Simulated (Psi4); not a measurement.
# UMP2/cc-pVTZ (density fitting, density fitting for correlation, sweep point 6) run of LiO (lithium oxide)

Aim: the energy change on altering one bond length of LiO (lithium oxide) at UMP2/cc-pVTZ (density fitting, density fitting for correlation, sweep point 6), from 2 runs. 

Program for the calculation: Psi4 1.11.

### 1 The molecule

The species is LiO (2 atoms), meant as a doublet with charge 0. SMILES: `[Li][O]`. Geometry: a GFN2-xTB relaxation, a rough one for these elements and not checked as a minimum.

Bond lengths: Li1–O2 1.566 Å.

### 2 The energy at UMP2/cc-pVTZ (density fitting, density fitting for correlation, sweep point 6)

The input, lio.inp:

```
memory 1600 MB

molecule geom {
  0 2
  Li     0.000000     0.000000     0.000000
  O      0.000000     0.000000     1.565800
  units angstrom
  symmetry c1
}

set reference uhf
set puream true
set scf_type df
set num_frozen_docc 1
set maxiter 100

e, wfn = energy('mp2/cc-pVTZ', return_wfn=True)
```

On the command line:

```console
$ psi4 -n 1 lio.inp lio.out
```

lio.out:

```text
[...]
  Running in c1 symmetry.
[...]
  Nuclear repulsion =    8.111031457453059
[...]
  Multiplicity = 2
[...]
  Nalpha       = 6
  Nbeta        = 5
[...]
    Number of basis functions: 60
[...]
   @DF-UHF iter   1:   -82.23843280158809   -9.40652e-01   6.55404e-03 DIIS/ADIIS
[...]
   @DF-UHF iter  12:   -82.30559006676997   -5.14433e-12   5.27180e-09 DIIS
[...]
   @S^2 Observed:                7.580145765E-01
[...]
    Orbital Energies [Eh]
    ---------------------
    Alpha Occupied:
       1A    -20.472874     2A     -2.427079     3A     -1.185963
       4A     -0.504341     5A     -0.436558     6A     -0.412067
    Alpha Virtual:
       7A     -0.002200     8A      0.037403     9A      0.039927
      10A      0.063338    11A      0.133377    12A      0.136310
      13A      0.140648    14A      0.196678    15A      0.208990
      16A      0.209380    17A      0.248761    18A      0.261317
      19A      0.318992    20A      0.460329    21A      0.466401
      22A      0.526359    23A      0.527342    24A      0.529048
      25A      0.529053    26A      0.533649    27A      0.543166
[...]
  @DF-UHF Final Energy:   -82.30559006676997
   => Energetics <=
    Nuclear Repulsion Energy =              8.1110314574530591
    One-Electron Energy =                -130.7556719257831901
    Two-Electron Energy =                  40.3390504015601579
    Total Energy =                        -82.3055900667699660
  UHF NO Occupations:
  HONO-2 :    4  A 1.9983045
  HONO-1 :    5  A 1.9981835
[...]
 Multipole Moments:
 ------------------------------------------------------------------------------------
     Multipole            Electronic (a.u.)      Nuclear  (a.u.)        Total (a.u.)
 ------------------------------------------------------------------------------------
 L = 1.  Multiply by 2.5417464519 to convert [e a0] to [Debye]
 Dipole X            :          0.0000000            0.0000000            0.0000000
 Dipole Y            :         -0.0000000            0.0000000           -0.0000000
 Dipole Z            :         -3.5242042            1.0471304           -2.4770738
 Magnitude           :                                                    2.4770738
[...]
```

It took 2.6 s on 1 thread of Intel Xeon Platinum 8259CL at 2.50GHz (Skylake/Cascade Lake), shared host; peak memory 0.25 GiB.

### 3 The distorted shape, same level

The input, lio.inp:

```
memory 1600 mb

molecule {
  0 2
  Li     0.000000     0.000000    -0.313200
  O      0.000000     0.000000     1.565800
  units angstrom
  symmetry c1
}

set {
  basis cc-pVTZ
  reference uhf
  puream true
  scf_type df
  num_frozen_docc 1
  maxiter 100
}

energy('mp2')
print_variables()
```

On the command line:

```console
$ psi4 lio.inp lio.out -n 1
```

lio.out:

```text
[...]
  Running in c1 symmetry.
[...]
  Nuclear repulsion =    6.759048992059605
[...]
  Multiplicity = 2
[...]
  Nalpha       = 6
  Nbeta        = 5
[...]
    Number of basis functions: 60
[...]
   @DF-UHF iter   1:   -82.23689306892445   -9.69573e-01   6.22422e-03 ADIIS/DIIS
[...]
   @DF-UHF iter  12:   -82.30246950008622   -6.86384e-12   6.20533e-09 DIIS
[...]
   @S^2 Observed:                7.605970340E-01
[...]
    Orbital Energies [Eh]
    ---------------------
    Alpha Occupied:
       1A    -20.464217     2A     -2.466458     3A     -1.159694
       4A     -0.482231     5A     -0.407133     6A     -0.389216
    Alpha Virtual:
       7A     -0.010520     8A      0.033840     9A      0.036246
      10A      0.062838    11A      0.124988    12A      0.126793
      13A      0.128108    14A      0.193083    15A      0.202596
      16A      0.202803    17A      0.239726    18A      0.250568
      19A      0.317932    20A      0.451739    21A      0.455325
      22A      0.494689    23A      0.519050    24A      0.519052
      25A      0.523874    26A      0.523954    27A      0.553676
[...]
  @DF-UHF Final Energy:   -82.30246950008622
   => Energetics <=
    Nuclear Repulsion Energy =              6.7590489920596051
    One-Electron Energy =                -128.1786316963810464
    Two-Electron Energy =                  39.1171132042352099
    Total Energy =                        -82.3024695000862323
  UHF NO Occupations:
  HONO-2 :    4  A 1.9980297
  HONO-1 :    5  A 1.9977933
[...]
 Multipole Moments:
 ------------------------------------------------------------------------------------
     Multipole            Electronic (a.u.)      Nuclear  (a.u.)        Total (a.u.)
 ------------------------------------------------------------------------------------
 L = 1.  Multiply by 2.5417464519 to convert [e a0] to [Debye]
 Dipole X            :         -0.0000000            0.0000000           -0.0000000
 Dipole Y            :         -0.0000000            0.0000000           -0.0000000
 Dipole Z            :         -4.2027524            1.2565832           -2.9461691
 Magnitude           :                                                    2.9461691
[...]
```

It took 2.7 s on 1 thread of Intel Xeon Platinum 8259CL at 2.50GHz (Skylake/Cascade Lake), shared host; peak memory 0.25 GiB.

### 4 Outcome

Level: UMP2/cc-pVTZ (density fitting, density fitting for correlation, sweep point 6), 1 core orbital frozen.

| quantity | value |
| --- | --- |
| first shape: total energy | -82.52340 Eh |
| first shape: HOMO energy (Hartree–Fock orbitals) (highest over α and β) | -9.80 eV |
| first shape: LUMO energy (Hartree–Fock orbitals) (lowest over α and β) | -0.06 eV |
| first shape: correlation energy (1 core orbital frozen) | -217.8 mEh |
| first shape: ⟨S²⟩ of the reference determinant | 0.758 |
| distorted shape: total energy | -82.52266 Eh |
| distorted shape: HOMO energy (Hartree–Fock orbitals) (highest over α and β) | -9.09 eV |
| distorted shape: LUMO energy (Hartree–Fock orbitals) (lowest over α and β) | -0.29 eV |
| distorted shape: correlation energy (1 core orbital frozen) | -220.2 mEh |
| distorted shape: ⟨S²⟩ of the reference determinant | 0.761 |
| energy change with the Li1–O2 bond stretched from 1.566 to 1.879 Å | 0.020 eV |

**Reading.** With the Li1–O2 bond stretched from 1.566 to 1.879 Å the energy rises by 0.02 eV (1.9 kJ/mol). The first shape isn't relaxed at this level, so the change isn't measured from a minimum.
